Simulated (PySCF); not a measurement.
## C5H5O: g tensor and hyperfine couplings

C5H5O (doublet state).
Z-matrix (Å and degrees, GFN2-xTB geometry), rows numbered from 1:
```
C 
C   1  1.2907
C   2  1.4443  1  146.82
C   3  1.5376  2  110.29  1     3.34
C   4  1.2911  3  121.57  2  -103.90
O   5  1.1687  4  176.07  3   -38.53
H   1  1.0807  2  121.76  3  -179.63
H   1  1.0910  2  124.30  3     0.85
H   3  1.0935  2  110.23  1   122.99
H   3  1.0923  2  110.02  1  -117.58
H   4  1.0737  3  116.21  2    69.86
```

The hyperfine couplings belong to this conformer and change with its torsions.

Identity: `C=[C]CC=C=O` [radical].

Theory: PySCF 2.14.0, UKS B3LYP, pcH-1 on C H O, non-relativistic, mean-field spin-orbit, GIAO. Geometry: GFN2-xTB, one conformer, isolated molecule. A GFN2-xTB geometry isn't a minimum of the functional, and hyperfine couplings can be far from their values at a DFT geometry. The SCF solution wasn't tested for stability.

* g1, g2, g3: 2.00159, 2.00221, 2.00295
* g_iso: 2.00225
* Form of g: rhombic: the two nearest values differ by 46 % of g3 − g1
* ⟨S²⟩: 0.7591 (exact 0.7500)
* Basis functions: 200

Isotropic coupling and dipolar principal values T1 to T3, in mT; ρ(0) is the spin density at the nucleus (MHz turned into mT with g_iso):

```json
{"atom": "C1", "isotope": "13C", "a_iso": "-0.44", "T1": "-0.59", "T2": "0.07", "T3": "0.52", "Mulliken spin population": "-0.16", "ρ(0) (bohr⁻³)": "-0.0108"}
{"atom": "C2", "isotope": "13C", "a_iso": "7.82", "T1": "-2.89", "T2": "-2.21", "T3": "5.11", "Mulliken spin population": "0.96", "ρ(0) (bohr⁻³)": "0.1948"}
{"atom": "C3", "isotope": "13C", "a_iso": "1.12", "T1": "-0.14", "T2": "-0.10", "T3": "0.24", "Mulliken spin population": "-0.05", "ρ(0) (bohr⁻³)": "0.0279"}
{"atom": "C4", "isotope": "13C", "a_iso": "2.75", "T1": "-0.24", "T2": "-0.18", "T3": "0.42", "Mulliken spin population": "0.05", "ρ(0) (bohr⁻³)": "0.0687"}
{"atom": "C5", "isotope": "13C", "a_iso": "0.16", "T1": "-0.22", "T2": "-0.06", "T3": "0.28", "Mulliken spin population": "0.03", "ρ(0) (bohr⁻³)": "0.0040"}
{"atom": "O6", "isotope": "17O", "a_iso": "-0.09", "T1": "-0.44", "T2": "0.17", "T3": "0.28", "Mulliken spin population": "0.03", "ρ(0) (bohr⁻³)": "0.0044"}
{"atom": "H7", "isotope": "1H", "a_iso": "4.33", "T1": "-0.22", "T2": "-0.18", "T3": "0.39", "Mulliken spin population": "0.05", "ρ(0) (bohr⁻³)": "0.0272"}
{"atom": "H8", "isotope": "1H", "a_iso": "6.23", "T1": "-0.15", "T2": "-0.07", "T3": "0.23", "Mulliken spin population": "0.09", "ρ(0) (bohr⁻³)": "0.0390"}
{"atom": "H9", "isotope": "1H", "a_iso": "0.77", "T1": "-0.24", "T2": "-0.18", "T3": "0.41", "Mulliken spin population": "0.01", "ρ(0) (bohr⁻³)": "0.0048"}
{"atom": "H10", "isotope": "1H", "a_iso": "0.74", "T1": "-0.24", "T2": "-0.17", "T3": "0.41", "Mulliken spin population": "0.01", "ρ(0) (bohr⁻³)": "0.0047"}
{"atom": "H11", "isotope": "1H", "a_iso": "-0.21", "T1": "-0.17", "T2": "-0.06", "T3": "0.23", "Mulliken spin population": "0.00", "ρ(0) (bohr⁻³)": "-0.0013"}
```

Largest spin populations (Mulliken): C2 (+0.96), C1 (-0.16) and H8 (+0.09). No atom but C2 exceeds +0.15. The positive populations add up to 1.21 and the negative ones to -0.21, together 2S = 1.

Axes: g1 points within 3° of the C2–C3 bond and g2 points within 6° of the C1–H8 bond.

Under fast tumbling the dipolar parts average out, and these isotropic splittings remain: 1 × 1H (H8, I = 1/2, 2 lines) with 6.23 mT, 1 × 1H (H7, I = 1/2, 2 lines) with 4.33 mT, 2 × 1H (H9/H10, I = 1/2, 3 lines) with 0.76 mT and 1 × 1H (H11, I = 1/2, 2 lines) with 0.21 mT.

Class means assume fast exchange of nuclei equivalent by connectivity; if that motion is slow, each nucleus keeps its own coupling.

The 13C coupling of C2 (219.0 MHz) shows only in satellite lines or after enrichment, since that isotope makes up about 1.07 % of natural carbon.

Timing: the PySCF run behind this (11 atoms in its input) took 26 s of wall time on one thread of AMD EPYC 7B13, with a peak memory of 0.78 GiB. The host was shared with other jobs.
